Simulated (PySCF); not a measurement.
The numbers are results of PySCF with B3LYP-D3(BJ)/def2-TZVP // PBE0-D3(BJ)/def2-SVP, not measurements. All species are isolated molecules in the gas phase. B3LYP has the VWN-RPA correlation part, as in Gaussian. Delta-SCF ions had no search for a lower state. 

Reference species (SMILES): `N` (neutral, multiplicity 1).

```
Property                                   Value
--------------------------------------  --------
vertical ionisation energy (Delta-SCF)  11.02 eV
dipole moment                             1.78 D
```

Changed species: `c1ccncc1` (free base pyridine; the reference has free base NH3).

Q: Give the shifts of the vertical ionisation energy (Delta-SCF) and dipole moment.

A: the vertical ionisation energy (Delta-SCF) drops by 1.52 eV, to 9.50 eV; the dipole moment increases by 0.44 D, to 2.22 D.
